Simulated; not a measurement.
A calculation on Ga₂S₃ (Cc, No. 9) returned cohesive energy 3.93 eV/atom, band gap 1.76 eV.

Q: Which level of theory produced these numbers?
A. r²SCAN+rVV10
B. LDA
C. r²SCAN
D. PBEsol

A: D, PBEsol

The others give: r²SCAN 3.72 eV/atom, 2.33 eV; LDA 4.39 eV/atom, 1.77 eV; r²SCAN+rVV10 3.87 eV/atom, 2.34 eV.

Unless a cell is named, each level is at its own relaxed cell (LDA 20.44, PBEsol 21.34, r²SCAN 21.98, r²SCAN+rVV10 21.44 Å³/atom).

Spin–orbit coupling is included only where a level's name says +SOC; with heavier elements it mostly lowers gaps and can invert bands. Density-functional gaps are differences of (generalised) Kohn–Sham levels.

The program's density-functional and Hartree–Fock values are scalar-relativistic unless marked +SOC, with PAW data made under PBE.
